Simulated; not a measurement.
in.yaml

```yaml
crystal:
  periodic: [false, false, false]
  atoms:
    - {symbol: W, position_ang: [0.000000, 0.000000, 0.000000]}
    - {symbol: C, position_ang: [0.000000, 0.000000, 1.837600]}
basis:
  gaussian: {orbitals: def2-SVP}
total_charge: 1
magnetization: {spin_polarized: true, initial_magnetization: 5}
correlation: {method: ccsdt_q, electrons: outside_noble_gas}
```

```sh
$ dft run in.yaml --threads 1 --pin off --events-out ev --progress --plain --max-ram 2393MiB
```

Output:

```
843 factors; integrals over basis functions are off by at most 1.4e-7 eV
mean field evaluation 1: about -2821.5672 eV, gradient 1.8e1 eV
mean field evaluation 2: about -2821.5770 eV, gradient 1.8e1 eV
mean field evaluation 4: about -2823.0914 eV, gradient 3.4e0 eV
mean field evaluation 8: about -2823.1985 eV, gradient 2.6e-1 eV
mean field evaluation 16: about -2823.6007 eV, gradient 3.3e-3 eV
mean field evaluation 32: about -2817.2184 eV, gradient 1.4e1 eV
mean field evaluation 64: about -2823.3286 eV, gradient 1.0e0 eV
mean field evaluation 96: about -2823.4724 eV, gradient 2.3e0 eV
mean field evaluation 128: about -2823.5396 eV, gradient 3.6e-1 eV
mean field evaluation 160: about -2822.0095 eV, gradient 1.8e0 eV
...
mean field -2823.60067908 eV, -103.7654110510 hartree, gradient 1.7e-6 eV, S^2 9.241590; 25 other end points of the search recorded, 0 dependent functions left out
determinant -2823.60067908 eV, -103.7654110510 hartree, with singles and doubles -2828.75097692 eV, -103.9546810056 hartree
determinant -2823.26997000 eV, -103.7532577164 hartree, with singles and doubles -2828.72914136 eV, -103.9538785637 hartree
determinant -2823.04287803 eV, -103.7449122405 hartree, with singles and doubles -2828.36886071 eV, -103.9406384937 hartree
determinant -2822.06632341 eV, -103.7090245202 hartree, with singles and doubles -2826.85583792 eV, -103.8850359319 hartree
determinant -2821.99963962 eV, -103.7065739362 hartree, with singles and doubles -2826.77353918 eV, -103.8820115091 hartree
determinant -2821.94311794 eV, -103.7044968026 hartree, with singles and doubles -2826.88768068 eV, -103.8862061316 hartree
determinant -2821.85513267 eV, -103.7012634035 hartree, with singles and doubles -2826.81311110 eV, -103.8834657500 hartree
determinant -2821.63086825 eV, -103.6930218380 hartree, with singles and doubles -2825.88021743 eV, -103.8491825401 hartree
determinant -2821.57515292 eV, -103.6909743376 hartree, with singles and doubles -2825.99091534 eV, -103.8532506135 hartree
determinant -2821.53956893 eV, -103.6896666499 hartree, with singles and doubles -2826.34529812 eV, -103.8662739402 hartree
determinant -2821.48986410 eV, -103.6878400312 hartree, with singles and doubles -2826.57240936 eV, -103.8746201244 hartree
determinant -2821.32186113 eV, -103.6816660359 hartree, with singles and doubles -2825.35563582 eV, -103.8299045214 hartree
determinant -2821.18102643 eV, -103.6764904561 hartree, with singles and doubles -2826.06747465 eV, -103.8560641160 hartree
determinant -2823.60067908 eV, -103.7654110510 hartree, with singles and doubles -2828.78269253 eV, -103.9558465329 hartree
determinant -2823.26997000 eV, -103.7532577164 hartree, with singles and doubles -2828.76078080 eV, -103.9550412916 hartree
determinant -2823.04287803 eV, -103.7449122405 hartree, with singles and doubles -2828.37396987 eV, -103.9408262520 hartree
determinant -2823.19414768 eV, -103.7504712975 hartree, with singles and doubles -2828.77371276 eV, -103.9555165322 hartree
determinant -2823.19414768 eV, -103.7504712975 hartree, with singles and doubles -2828.78012013 eV, -103.9557519986 hartree
5 core orbitals not correlated: weight in the atoms' cores, before any rotation towards them, 0.995 or more for the frozen orbitals, at most 0.003 for the correlated occupied ones
reference -2823.60067908 eV, -103.7654110510 hartree; 7, 2 occupied and 34, 39 virtual orbitals, 843 factors
second order -4.03535583 eV of doubles, -0.00000000 eV of singles
...
cycle  20  -5.52704907 eV  change   -4.2e-5 eV  update   2.7e-5
cycle  21  -5.52704166 eV  change    7.4e-6 eV  update   1.8e-5
cycle  22  -5.52702032 eV  change    2.1e-5 eV  update   1.2e-5
cycle  23  -5.52700973 eV  change    1.1e-5 eV  update   6.8e-6
cycle  24  -5.52700355 eV  change    6.2e-6 eV  update   3.9e-6
cycle  25  -5.52700597 eV  change   -2.4e-6 eV  update   2.2e-6
cycle  26  -5.52700793 eV  change   -2.0e-6 eV  update   1.5e-6
cycle  27  -5.52700968 eV  change   -1.7e-6 eV  update   1.0e-6
cycle  28  -5.52701097 eV  change   -1.3e-6 eV  update   6.3e-7
cycle  29  -5.52701117 eV  change   -2.0e-7 eV  update   4.1e-7
perturbative correction -0.04093968 eV, -0.0015045057 hartree
Total energy: -2829.16862994 eV, -103.9700294708 hartree
```

The determinant's ⟨S²⟩ is 9.24 against 8.75 for a pure state. The T1 diagnostic is 0.093.

Ran on 1 thread of Arm Neoverse V1, shared host: 38 s wall, 0.29 GiB peak host memory.
